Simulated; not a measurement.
System: C$_{2}$H$_{4}$N, charge 0, doublet. C2H4N (SMILES N1C[CH]1, doublet).
B3LYP-D3(BJ)/def2-TZVP minimum from the program:
```xyz
7

C     -0.0457    -0.3973     0.7584
N     -0.0607     0.8215     0.0893
C     -0.0971    -0.4379    -0.7019
H      0.8098     1.3463     0.0624
H     -1.0327    -0.6156    -1.2183
H      0.7108    -0.7482     1.4482
H      0.7934    -0.7221    -1.2562
```
Charge 0, spin multiplicity 2.

Total energies in cc-pVDZ, 17 correlated electrons, 3 frozen orbitals. UHF or UKS for unpaired electrons; spin-orbit terms are left out. Correlated methods leave the cores frozen. No relativity.

```csv
method,program,energy (Eh),minus CCSDT(Q) (mEh)
HF,unnamed code,-132.41118,465.91
MP2,unnamed code,-132.82835,48.74
CCSD,unnamed code,-132.86085,16.24
CCSD(T),unnamed code,-132.87527,1.82
CCSDT(Q),unnamed code,-132.87709,0.00
```

Rough core times of the program's runs on a shared machine: CCSD(T) under 20 s, CCSDT(Q) 20 min.
